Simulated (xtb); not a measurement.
xtb input:

```bash
xtb mol.xyz --gfn 2 --sp --chrg -1 --uhf 0
```
mol.xyz:
```
1

Cl     0.00000000     0.00000000     0.00000000
```

**Question.** Which total energy does the run end on?

**Answer.** -4.78513 Eh (GFN2-xTB).
